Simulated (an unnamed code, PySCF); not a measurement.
Noncovalent pair: CH4O (SMILES CO) (first 6 atoms) with CH4O (SMILES CO); geometry from B3LYP-D3(BJ)/def2-TZVP, rigid monomers moved along the line of their centres of mass till O2···H12 is 3.36 Å.
(charge 0, multiplicity 1):
```xyz
12

C      0.305    -0.593    -0.152
O     -0.633     0.239     0.535
H      0.065    -1.653    -0.036
H      1.276    -0.406     0.301
H      0.355    -0.342    -1.215
H     -1.512     0.089     0.173
C      0.639     0.563     5.421
O     -0.051    -0.465     4.738
H      1.549     0.877     4.893
H      0.931     0.173     6.396
H      0.013     1.450     5.581
H     -0.301    -0.136     3.860
```

Counterpoise-corrected where a basis set is named; no monomer relaxation. Rows marked so take none.

Frozen-core correlation. Rows in 3-21G carry no dispersion term and start afresh at each structure.

The values were computed with the unnamed code with Gaussian orbitals; PySCF for 3-21G rows. Each number belongs to the level named beside it.

### Question
Predict the interaction energy from HF/3-21G (no counterpoise).

### Answer
-82 meV
